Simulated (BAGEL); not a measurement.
# CF (SMILES [C]F) at CASPT2(11,8)/cc-pVTZ (density fitting with cc-pvqz-jkfit)

Aim: the vertical ionisation energy of CF at CASPT2(11,8)/cc-pVTZ (density fitting with cc-pvqz-jkfit), from 2 runs. 

The results are computed with BAGEL 1.2.2.

1 further run of the same task is left out (set aside as unsound or not needed).

## 1. The structure to begin with

CF has 2 atoms, charge 0, and is taken as a doublet. As SMILES, `[C]F`. The shape is that of a PBE0-D4/def2-TZVP optimisation.

Bond lengths: C1–F2 1.268 Å.

## 2. A single-point energy at CASPT2(11,8)/cc-pVTZ (density fitting with cc-pvqz-jkfit)

Contents of input.json:

```json
{ "bagel" : [

{
  "title" : "molecule",
  "basis" : "cc-pvtz.json",
  "df_basis" : "cc-pvqz-jkfit",
  "angstrom" : true,
  "geometry" : [
    { "atom" : "C", "xyz" : [       0.000000,       0.000000,       0.003080 ] },
    { "atom" : "F", "xyz" : [       0.000000,       0.000000,       1.271320 ] }
  ]
},

{
  "title" : "hf",
  "charge" : 1
},

{
  "title" : "casscf",
  "nstate" : 1,
  "nact" : 8,
  "nclosed" : 2,
  "nspin" : 1,
  "maxiter" : 200,
  "natocc" : true
},

{
  "title" : "print",
  "file" : "orbitals.molden",
  "orbitals" : true
},

{
  "title" : "smith",
  "method" : "caspt2",
  "ms" : true,
  "xms" : true,
  "sssr" : true,
  "shift" : 0.0,
  "ncore" : 2
}

]}
```

The basis set cc-pVTZ is read from a file made from the Basis Set Exchange's data (not shown).

Launch:

```bash
BAGEL_NUM_THREADS=1 BAGEL input.json > input.out
```

What it wrote:

```text
* using 1 threads per process

  ===============================================================
  ===============================================================

  *** Geometry ***

  { "atom" : "C", "xyz" : [      0.000000,      0.000000,      0.005820 ] },
  { "atom" : "F", "xyz" : [      0.000000,      0.000000,      2.402447 ] },

  Number of auxiliary basis functions:      212

  Since a DF basis is specified, we compute 2- and 3-index integrals:
    o Being stored without compression. Storage requirement is 0.006 GB

  Number of basis functions:       60
  Number of electrons      :       15

    * METHOD: MOLECULE                             0.03

  *** RHF ***

  === Nuclear Repulsion ===
    22.5316733238

      * DIIS with orbital gradients will be used.

  === RHF iteration (cc-pvtz.json) ===
      0       -136.70256580          0.03281680           0.00
      1       -136.74600250          0.03360817           0.01
      2       -136.87318817          0.00183947           0.01
      3       -136.87452207          0.00073120           0.01
      4       -136.87472500          0.00022254           0.01
      5       -136.87474496          0.00005895           0.01
      6       -136.87474588          0.00000786           0.01
      7       -136.87474590          0.00000115           0.01
      8       -136.87474590          0.00000009           0.01
      9       -136.87474590          0.00000001           0.01
     10       -136.87474590          0.00000000           0.01
    * SCF iteration converged.

    * Permanent dipole moment:
           (   -0.000000,     0.000000,     0.845311) a.u.

    * METHOD: HF                                   0.09

  ---------------------------
      CASSCF calculation
  ---------------------------

    * nstate   :      1
    * nclosed  :      2
    * nact     :      8
    * nvirt    :     50
  === CASSCF iteration (cc-pvtz.json) ===

    * Using the second-order algorithm

      0  0      -137.21816825     2.76e-02      0.02

      1  0      -137.26925335     4.32e-03      0.07

      2  0      -137.28645594     2.65e-03      0.07

      3  0      -137.28928634     1.49e-03      0.07

      4  0      -137.29071971     1.04e-03      0.07

      5  0      -137.29185928     7.04e-04      0.07

      6  0      -137.29260179     4.56e-04      0.06

      7  0      -137.29295768     3.59e-04      0.07

      8  0      -137.29309522     2.96e-04      0.07

      9  0      -137.29314328     2.20e-04      0.07

     10  0      -137.29315948     1.48e-04      0.08

     11  0      -137.29316487     9.42e-05      0.07

     12  0      -137.29316665     5.75e-05      0.07

     13  0      -137.29316724     3.42e-05      0.07

     14  0      -137.29316744     2.01e-05      0.07

     15  0      -137.29316750     1.17e-05      0.07

     16  0      -137.29316752     6.75e-06      0.08

     17  0      -137.29316753     3.89e-06      0.07

     18  0      -137.29316753     2.23e-06      0.08

     19  0      -137.29316753     1.28e-06      0.07

     20  0      -137.29316753     7.36e-07      0.07

     21  0      -137.29316753     4.22e-07      0.07

     22  0      -137.29316753     2.42e-07      0.07

     23  0      -137.29316753     1.38e-07      0.06

     24  0      -137.29316753     7.93e-08      0.06

     25  0      -137.29316753     4.54e-08      0.06

     26  0      -137.29316753     2.60e-08      0.06

     27  0      -137.29316753     1.49e-08      0.06

     28  0      -137.29316753     8.54e-09      0.06

    * Second-order optimization converged. *

     guess   0:   closed 11111...             open .....1..

  === FCI iteration ===

      0  0      -137.21531425     1.17e-02      0.00
      1  0      -137.28594074     3.99e-03      0.00
      2  0      -137.29247463     1.15e-03      0.00
      3  0      -137.29312132     2.66e-04      0.00
      4  0      -137.29316255     8.46e-05      0.00
      5  0      -137.29316706     2.41e-05      0.00
      6  0      -137.29316749     8.12e-06      0.00
      7  0      -137.29316753     2.14e-06      0.00
      8  0      -137.29316753     3.96e-07      0.00
      9  0      -137.29316753     9.06e-08      0.00
     10  0      -137.29316753     1.71e-08      0.00
     11  0      -137.29316753     4.00e-09      0.00
     12  0      -137.29316753     8.75e-10      0.00
     13  0      -137.29316753     1.71e-10      0.00
     14  0 *    -137.29316753     3.42e-11      0.00

     * ci vector, state   0, <S^2> = 0.7500
       22222a..     0.9848878349
       2222.a2.     0.0786248249
       222.2a.2     0.0721024245
       222baaba    -0.0537288881
       222abaab    -0.0535537688

    * METHOD: CASSCF                               1.98

    * METHOD: PRINT                                0.01

  === SMITH program ===

    * freezing 2 orbitals

    * Approximate memory requirement for SMITH calulation per MPI process:
      o Storage requirement for T-amplitude, lambda, and residual is 0.00 GB
      o Storage requirement for MO integrals is 0.00 GB
    * Calculating and saving rdm4f

    * Zeroth order energy : state  0       -9.8960645488

    * CASPT2 iteration is performed using redundant basis

      ---- iteration ----

        0    -0.28027142     0.01485821      0.10
        1    -0.28332964     0.00198671      0.10
        2    -0.28347787     0.00037244      0.10
        3    -0.28348102     0.00005367      0.10
        4    -0.28348115     0.00001192      0.10
        5    -0.28348116     0.00000166      0.10
        6    -0.28348116     0.00000038      0.10

      -------------------

    * CASPT2 energy : state  0     -137.5766486857
        reference weight              0.9427702317

    * METHOD: SMITH                                1.60

  ===============================================================
```

Wall time 3.9 s (1 thread of Arm Neoverse V1, shared host).

## 3. The singlet cation at the same level

Contents of input.json:

```json
{ "bagel" : [

{
  "title" : "molecule",
  "basis" : "cc-pvtz.json",
  "df_basis" : "cc-pvqz-jkfit",
  "angstrom" : "true",
  "geometry" : [
    { "atom" : "C", "xyz" : [    0.000000,    0.000000,    0.003080 ] },
    { "atom" : "F", "xyz" : [    0.000000,    0.000000,    1.271320 ] }
  ]
},
{ "title" : "hf", "charge" : 1 },
{ "title" : "casscf", "nstate" : 1, "nact" : 8, "nclosed" : 2, "charge" : 1, "maxiter" : 200, "natocc" : "true" },
{ "title" : "print", "file" : "orbitals.molden", "orbitals" : "true" },
{ "title" : "smith", "method" : "caspt2", "ms" : "true", "xms" : "true", "sssr" : "true", "shift" : 0.0, "ncore" : 2 }

]}
```

The basis set cc-pVTZ is read from a file made from the Basis Set Exchange's data (not shown).

Launch:

```bash
BAGEL_NUM_THREADS=1 BAGEL input.json > input.out
```

What it wrote:

```text
* using 1 threads per process

  ===============================================================
  ===============================================================

  *** Geometry ***

  { "atom" : "C", "xyz" : [      0.000000,      0.000000,      0.005820 ] },
  { "atom" : "F", "xyz" : [      0.000000,      0.000000,      2.402447 ] },

  Number of auxiliary basis functions:      212

  Since a DF basis is specified, we compute 2- and 3-index integrals:
    o Being stored without compression. Storage requirement is 0.006 GB

  Number of basis functions:       60
  Number of electrons      :       15

    * METHOD: MOLECULE                             0.03

  *** RHF ***

  === Nuclear Repulsion ===
    22.5316733238

      * DIIS with orbital gradients will be used.

  === RHF iteration (cc-pvtz.json) ===
      0       -136.70256580          0.03281680           0.00
      1       -136.74600250          0.03360817           0.01
      2       -136.87318817          0.00183947           0.01
      3       -136.87452207          0.00073120           0.01
      4       -136.87472500          0.00022254           0.01
      5       -136.87474496          0.00005895           0.01
      6       -136.87474588          0.00000786           0.01
      7       -136.87474590          0.00000115           0.01
      8       -136.87474590          0.00000009           0.01
      9       -136.87474590          0.00000001           0.01
     10       -136.87474590          0.00000000           0.01
    * SCF iteration converged.

    * Permanent dipole moment:
           (   -0.000000,     0.000000,     0.845311) a.u.

    * METHOD: HF                                   0.10

  ---------------------------
      CASSCF calculation
  ---------------------------

    * nstate   :      1
    * nclosed  :      2
    * nact     :      8
    * nvirt    :     50
  === CASSCF iteration (cc-pvtz.json) ===

    * Using the second-order algorithm

      0  0      -136.92970209     8.78e-03      0.03

      1  0      -136.98786239     6.84e-03      0.08

      2  0      -137.00276041     2.63e-03      0.08

      3  0      -137.00562193     1.27e-03      0.08

      4  0      -137.00699475     7.70e-04      0.08

      5  0      -137.00769482     5.72e-04      0.08

      6  0      -137.00802918     4.46e-04      0.08

      7  0      -137.00817976     3.35e-04      0.08

      8  0      -137.00824487     2.40e-04      0.08

      9  0      -137.00827228     1.65e-04      0.08

     10  0      -137.00828363     1.10e-04      0.08

     11  0      -137.00828828     7.25e-05      0.08

     12  0      -137.00829017     4.70e-05      0.08

     13  0      -137.00829094     3.02e-05      0.08

     14  0      -137.00829125     1.94e-05      0.07

     15  0      -137.00829137     1.23e-05      0.08

     16  0      -137.00829142     7.85e-06      0.08

     17  0      -137.00829144     4.99e-06      0.08

     18  0      -137.00829145     3.17e-06      0.08

     19  0      -137.00829145     2.01e-06      0.08

     20  0      -137.00829146     1.27e-06      0.08

     21  0      -137.00829146     8.08e-07      0.08

     22  0      -137.00829146     5.12e-07      0.08

     23  0      -137.00829146     3.25e-07      0.08

     24  0      -137.00829146     2.06e-07      0.09

     25  0      -137.00829146     1.30e-07      0.09

     26  0      -137.00829146     8.27e-08      0.08

     27  0      -137.00829146     5.24e-08      0.07

     28  0      -137.00829146     3.32e-08      0.07

     29  0      -137.00829146     2.10e-08      0.07

     30  0      -137.00829146     1.33e-08      0.07

     31  0      -137.00829146     8.45e-09      0.07

    * Second-order optimization converged. *

     guess   0:   closed 11111...             open ........

  === FCI iteration ===

      0  0      -136.86715073     1.15e-02      0.00
      1  0      -136.99137200     4.74e-03      0.00
      2  0      -137.00609573     1.61e-03      0.00
      3  0      -137.00817697     3.37e-04      0.00
      4  0      -137.00828005     1.16e-04      0.00
      5  0      -137.00829075     2.86e-05      0.00
      6  0      -137.00829141     7.21e-06      0.00
      7  0      -137.00829145     1.93e-06      0.00
      8  0      -137.00829146     5.06e-07      0.00
      9  0      -137.00829146     1.28e-07      0.00
     10  0      -137.00829146     3.27e-08      0.00
     11  0      -137.00829146     7.70e-09      0.00
     12  0      -137.00829146     2.11e-09      0.00
     13  0      -137.00829146     5.15e-10      0.00
     14  0      -137.00829146     1.28e-10      0.00
     15  0 *    -137.00829146     3.10e-11      0.00

     * ci vector, state   0, <S^2> = -0.0000
       22222...    -0.9745657557
       2222.2..     0.0762216033
       222.2.2.     0.0762216033
       22.22..2     0.0691395416
       222abab.     0.0558689613
       222baba.     0.0558689613
       22b2ab.a     0.0506228711
       22a2ba.b     0.0506228711
       22ba2.ba     0.0506228711
       22ab2.ab     0.0506228711

    * METHOD: CASSCF                               2.49

    * METHOD: PRINT                                0.01

  === SMITH program ===

    * freezing 2 orbitals

    * Approximate memory requirement for SMITH calulation per MPI process:
      o Storage requirement for T-amplitude, lambda, and residual is 0.00 GB
      o Storage requirement for MO integrals is 0.00 GB
    * Calculating and saving rdm4f

    * Zeroth order energy : state  0      -13.6416489498

    * CASPT2 iteration is performed using redundant basis

      ---- iteration ----

        0    -0.21916375     0.01427040      0.11
        1    -0.22233542     0.00219181      0.11
        2    -0.22248104     0.00037029      0.11
        3    -0.22248395     0.00005316      0.11
        4    -0.22248405     0.00000903      0.11
        5    -0.22248405     0.00000122      0.11
        6    -0.22248405     0.00000024      0.11

      -------------------

    * CASPT2 energy : state  0     -137.2307755047
        reference weight              0.9602146196

    * METHOD: SMITH                                1.73

  ===============================================================
```

It took 4.5 s on 1 thread of Arm Neoverse V1, shared host; peak memory 0.2 GiB.

## 4. Results

Level: CASPT2(11,8)/cc-pVTZ (density fitting with cc-pvqz-jkfit), 2 core orbitals frozen.

| quantity | value |
| --- | --- |
| doublet CF: total energy | -137.57665 Eh |
| singlet cation: total energy | -137.23078 Eh |
| vertical ionisation energy (to the singlet cation) | 9.412 eV |

Removing an electron at fixed nuclei costs 9.41 eV (908 kJ/mol). 
